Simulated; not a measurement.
Species: Cl (charge 0, doublet).

Basis-set convergence of Hartree-Fock and MP2 correlation energies (hartree) with the program. Correlated levels leave the core frozen unless marked. UHF or UKS for open shells. Spin-orbit coupling is left out. Non-relativistic.

```csv
basis,functions,E(HF),"E(corr, MP2)"
def2-SVP,18,-459.31930,-0.10894
def2-TZVPP,42,-459.47685,-0.15845
def2-QZVPP,70,-459.48954,-0.17602
```

Extrapolating the two largest sets (X = 3 and 4) as X^-3: E(corr) = (64·(-0.17602) - 27·(-0.15845))/37 = -0.1888 Eh, an estimate of the basis-set limit. The largest set recovers 93.2 % of it, the smallest 57.7 %.
